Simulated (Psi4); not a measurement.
**BP86/cc-pVQZ-DK (sfX2C, density fitting, sweep point 3) run of C2H3FO (acetyl fluoride)**

Aim: the vertical electron affinity of C2H3FO (acetyl fluoride) at BP86/cc-pVQZ-DK (sfX2C, density fitting, sweep point 3), from 2 runs. 

The results are computed with Psi4 1.11.

### Step 1. The molecule

The species is C2H3FO (7 atoms), meant as a singlet with charge 0. As SMILES, `CC(=O)F`. Geometry: relaxed at PBE0-D4/def2-TZVP.

Bond lengths: C1–C2 1.488 Å, C2–O3 1.179 Å, C2–F4 1.351 Å, C1–H5 1.087 Å, C1–H6 1.092 Å, C1–H7 1.092 Å. Angles: C1–C2–O3 129.2°, C1–C2–F4 110.5°, O3–C2–F4 120.2°, C2–C1–H5 109.9°, C2–C1–H6 109.4°, C2–C1–H7 109.4°, H5–C1–H6 110.4°, H5–C1–H7 110.4°, H6–C1–H7 107.3°.

### Step 2. The energy at BP86/cc-pVQZ-DK (sfX2C, density fitting, sweep point 3)

input.inp reads:

```
memory 1600 MB

molecule mol {
  C      0.485310     0.015050     0.443640
  C     -0.694890    -0.034350    -0.460580
  O     -1.835410    -0.165690    -0.191770
  F     -0.310690     0.097630    -1.749400
  H      0.165320    -0.091900     1.476660
  H      1.180650    -0.783140     0.176830
  H      1.009710     0.962410     0.304610
  units angstrom
  symmetry c1
}

set basis cc-pVQZ-DK
set puream true
set scf_type df
set dft_radial_points 99
set dft_spherical_points 590
set relativistic x2c

energy_value, wavefunction = energy("bp86", return_wfn=True)
```

Launch:

```bash
$ psi4 -n 1 input.inp input.out
```

input.out:

```text
[...]
  Running in c1 symmetry.
[...]
  Nuclear repulsion =  119.233300920272825
[...]
  Multiplicity = 1
[...]
  Nalpha       = 16
  Nbeta        = 16
[...]
    Number of basis functions: 310
[...]
    WARNING: The X2C and Dirac Hamiltonians have substatially different eigenvalues!
             This is probably caused by the recontraction of the basis set.
[...]
   @DF-RKS iter   1:  -253.00093686595710   -7.28215e-02   3.14420e-03 ADIIS/DIIS
[...]
   @DF-RKS iter   9:  -253.39077555278877   -5.21510e-07   3.61853e-07 DIIS
[...]
    Orbital Energies [Eh]
    ---------------------
    Doubly Occupied:
       1A    -24.321718     2A    -18.796151     3A    -10.060194
       4A     -9.932641     5A     -1.153944     6A     -0.995295
       7A     -0.714687     8A     -0.559187     9A     -0.472303
      10A     -0.464111    11A     -0.445021    12A     -0.394216
      13A     -0.387529    14A     -0.349629    15A     -0.338675
      16A     -0.270958
[...]
  @DF-RKS Final Energy:  -253.39077555278877
   => Energetics <=
    Nuclear Repulsion Energy =            119.2333009202728249
    One-Electron Energy =                -583.6811397646597470
    Two-Electron Energy =                 242.1246143731533493
    DFT Exchange-Correlation Energy =     -31.0675510815552052
    Empirical Dispersion Energy =           0.0000000000000000
    VV10 Nonlocal Energy =                  0.0000000000000000
    Total Energy =                       -253.3907755527887673
[...]
 Multipole Moments:
 ------------------------------------------------------------------------------------
     Multipole            Electronic (a.u.)      Nuclear  (a.u.)        Total (a.u.)
 ------------------------------------------------------------------------------------
 L = 1.  Multiply by 2.5417464519 to convert [e a0] to [Debye]
 Dipole X            :         -2.5615820            3.5622939            1.0007119
 Dipole Y            :          0.0446493            0.0173810            0.0620303
 Dipole Z            :         -4.0372764            4.5284685            0.4911920
 Magnitude           :                                                    1.1164863
[...]
```

Wall time 33 s (1 thread of Intel Xeon 6975P-C (Granite Rapids), shared host); peak memory 1.2 GiB.

### Step 3. The doublet anion at the same level

job.in reads:

```
memory 1.6 GB

molecule system {
  -1 2
  C      0.485310     0.015050     0.443640
  C     -0.694890    -0.034350    -0.460580
  O     -1.835410    -0.165690    -0.191770
  F     -0.310690     0.097630    -1.749400
  H      0.165320    -0.091900     1.476660
  H      1.180650    -0.783140     0.176830
  H      1.009710     0.962410     0.304610
  symmetry c1
}

set {
  basis                cc-pVQZ-DK
  reference            uks
  puream               true
  scf_type             df
  dft_radial_points    99
  dft_spherical_points 590
  maxiter              100
  relativistic         x2c
}

energy_value, wavefunction = energy('bp86', return_wfn=True)
print_variables()
```

Launch:

```bash
$ psi4 job.in job.out -n 1
```

job.out:

```text
[...]
  Running in c1 symmetry.
[...]
  Nuclear repulsion =  119.233300920272825
[...]
  Multiplicity = 2
[...]
  Nalpha       = 17
  Nbeta        = 16
[...]
    Number of basis functions: 310
[...]
    WARNING: The X2C and Dirac Hamiltonians have substatially different eigenvalues!
             This is probably caused by the recontraction of the basis set.
[...]
   @DF-UKS iter   1:  -252.69846243317494    2.29653e-01   3.79263e-03 ADIIS/DIIS
[...]
   @DF-UKS iter  29:  -253.32959123030096   -1.83551e-07   9.44317e-07 DIIS
[...]
   @S^2 Observed:                7.515187835E-01
[...]
    Orbital Energies [Eh]
    ---------------------
    Alpha Occupied:
       1A    -24.106791     2A    -18.558105     3A     -9.804797
       4A     -9.707815     5A     -0.939196     6A     -0.765513
       7A     -0.490144     8A     -0.346010     9A     -0.251151
      10A     -0.247684    11A     -0.228609    12A     -0.178712
      13A     -0.171184    14A     -0.137133    15A     -0.120503
      16A     -0.051567    17A      0.150399
    Alpha Virtual:
      18A      0.155274    19A      0.210971    20A      0.221031
      21A      0.260285    22A      0.294380    23A      0.318171
      24A      0.326272    25A      0.342604    26A      0.379346
[...]
  @DF-UKS Final Energy:  -253.32959123030096
   => Energetics <=
    Nuclear Repulsion Energy =            119.2333009202728249
    One-Electron Energy =                -590.7215895241886301
    Two-Electron Energy =                 249.4644418787889890
    DFT Exchange-Correlation Energy =     -31.3057445051741574
    Empirical Dispersion Energy =           0.0000000000000000
    VV10 Nonlocal Energy =                  0.0000000000000000
    Total Energy =                       -253.3295912303009629
[...]
 Multipole Moments:
 ------------------------------------------------------------------------------------
     Multipole            Electronic (a.u.)      Nuclear  (a.u.)        Total (a.u.)
 ------------------------------------------------------------------------------------
 L = 1.  Multiply by 2.5417464519 to convert [e a0] to [Debye]
 Dipole X            :         -4.0737635            3.5622939           -0.5114696
 Dipole Y            :         -0.6125001            0.0173810           -0.5951191
 Dipole Z            :         -5.4404938            4.5284685           -0.9120253
 Magnitude           :                                                    1.2031451
[...]
```

Run time: 2.6 min. Hardware: 1 thread of Intel Xeon 6975P-C (Granite Rapids), shared host; peak memory 1.2 GiB.

### Step 4. What came out

At BP86/cc-pVQZ-DK (sfX2C, density fitting, sweep point 3):

```
                                         quantity          value
                     singlet C2H3FO: total energy  -253.39078 Eh
                    singlet C2H3FO: dipole moment         2.84 D
                      singlet C2H3FO: HOMO energy       -7.37 eV
                      singlet C2H3FO: LUMO energy       -1.65 eV
                    singlet C2H3FO: HOMO–LUMO gap        5.73 eV
                      doublet anion: total energy  -253.32959 Eh
doublet anion: HOMO energy (highest over α and β)        4.09 eV
 doublet anion: LUMO energy (lowest over α and β)        4.23 eV
                              doublet anion: ⟨S²⟩          0.752
vertical electron affinity (to the doublet anion)      -1.665 eV
```

The anion lies 1.66 eV (161 kJ/mol) above the neutral: the electron isn't bound at this level, and such a value depends on the basis. Without diffuse functions anions come out too high. The HOMO (doublet anion) lies at positive energy, 4.09 eV, as semi-local functionals often give for anions; only total energies tell whether the electron is bound.
